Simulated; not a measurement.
Geometry optimisation, RKS PBE0-D4/def2-SVP.

The input (input.yaml):

```yaml
crystal:
  periodic: [false, false, false]
  atoms:
    - { symbol: C, position_ang: [-0.863, -1.363, -0.9697] }
    - { symbol: C, position_ang: [-0.1488, -0.4792, -0.0098] }
    - { symbol: "N", position_ang: [0.0458, 0.7679, -0.2669] }
    - { symbol: C, position_ang: [0.9112, 1.4364, 0.798] }
    - { symbol: F, position_ang: [1.0184, 2.7172, 0.4282] }
    - { symbol: H, position_ang: [-0.2815, -2.1367, -1.3009] }
    - { symbol: H, position_ang: [-0.45299, 0.90796, -1.16867] }
    - { symbol: H, position_ang: [-1.7579, -1.7019, -0.4875] }
    - { symbol: H, position_ang: [0.211, -0.9631, 0.9517] }
    - { symbol: H, position_ang: [1.8304, 0.9798, 0.9513] }
    - { symbol: H, position_ang: [0.2882, 1.4166, 1.7755] }
basis:
  gaussian: { orbitals: def2-SVP }
hamiltonian:
  xc: pbe0
  dispersion: d4
relax:
  f_tol: 0.02
  max_steps: 50
```

Launched with:

```bash
$ dft run input.yaml --threads 2 --pin off --max-ram 3072MiB --backend cpu --events-out ev --progress --plain --runs-dir out
```

Question: Where does it end, and by what steps?

Answer: The forces met the threshold. After 18 steps the energy has fallen by 4.070 eV; H7 moved furthest, 1.41 Å.

| step | energy less start (eV) | largest force component (eV/Å) | accepted |
| --- | --- | --- | --- |
| 0 | 0.0000 | 5.185 | yes |
| 1 | -0.8917 | 1.796 | yes |
| 2 | -1.3422 | 1.897 | yes |
| 3 | -2.0092 | 2.950 | yes |
| 4 | -2.8422 | 2.386 | yes |
| 5 | -3.3987 | 2.300 | yes |
| 6 | -3.6328 | 1.289 | yes |
| 7 | -3.6482 | 1.750 | yes |
| 8 | -3.7883 | 0.932 | yes |
| 9 | -3.8837 | 0.851 | yes |
| 10 | -3.9640 | 0.515 | yes |
| 11 | -4.0114 | 0.667 | yes |
| 12 | -4.0426 | 0.407 | yes |
| 13 | -4.0523 | 0.231 | yes |
| 14 | -4.0600 | 0.217 | yes |
| 15 | -4.0595 | 0.276 | no |
| 16 | -4.0682 | 0.058 | yes |
| 17 | -4.0697 | 0.022 | yes |
| 18 | -4.0698 | 0.009 | yes |

```xyz
11
Properties=species:S:1:pos:R:3
C -0.967 -1.382 -0.738
C -0.379 -0.557 0.136
N 0.650 0.328 -0.131
C 0.918 1.414 0.715
F 0.018 2.457 0.579
H -0.694 -1.396 -1.797
H 0.880 0.456 -1.110
H -1.739 -2.075 -0.402
H -0.683 -0.562 1.189
H 1.920 1.818 0.496
H 0.877 1.081 1.765
```

Time of the run: 36 s on 2 threads of Intel(R) Xeon(R) Platinum 8488C (Sapphire Rapids), with other jobs on the host, peak memory 0.23 GiB.
